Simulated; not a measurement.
# Worked energetics: Si(111):Br

Si(111):Br, 3 bilayers, surface cell 11.5 x 6.6 Å, 1x2x1 k points. All values below come from PBE-D3(BJ) (plane waves to 420 eV, PAW). The slab states were run without spin polarisation. No spin-orbit coupling. Energies are electronic; tops by NEB or saddle search, between local minima that need not be the lowest, on an unconverged cell and mesh. A partial Hessian shows a single imaginary mode at the top, within the atoms moved.

Consider this step: SiCl4 swaps its Cl for the surface Br.

Total energies of the cell in eV (only differences have meaning):

```tsv
state	energy (eV)
slab before SiCl4 arrives	-39697.166
free SiCl4 in a box	-4960.268
start	-44657.814
top of the barrier	-44654.792
end	-44657.787
```

Question: Work out the barrier, the reaction energy, the back barrier, the adsorption energy, whether reaction or desorption wins, the rate at 573 K and the temperature at which it reaches one per second, for an assumed prefactor of 1e13 per second.

Answer: Barrier = -44654.792 - (-44657.814) = 3.02 eV. Reaction energy = -44657.787 - (-44657.814) = +0.03 eV. Back barrier = -44654.792 - (-44657.787) = 3.00 eV.
Adsorption energy = -44657.814 - (-39697.166) - (-4960.268) = -0.38 eV. Against the free SiCl4 and the slab the top lies at adsorption energy + barrier = +2.64 eV, above the separated reactants, so on energy alone an adsorbed molecule leaves more readily than it reacts.
With equal prefactors, reaction over desorption at 573 K = exp((0.38 - 3.02) / 0.0494) = about 10^-23.2; desorption usually has the larger prefactor, which lowers this ratio.
With an assumed prefactor of 1e13 per second, the rate at 573 K (kT = 0.0494 eV) is 1e13 x exp(-3.02 / 0.0494) = about 10^-13.6 per second, and it reaches one per second at T = 3.02 / (8.617e-5 x ln 1e13) = about 1170 K. This rate is for a molecule that stays adsorbed; most leave first.
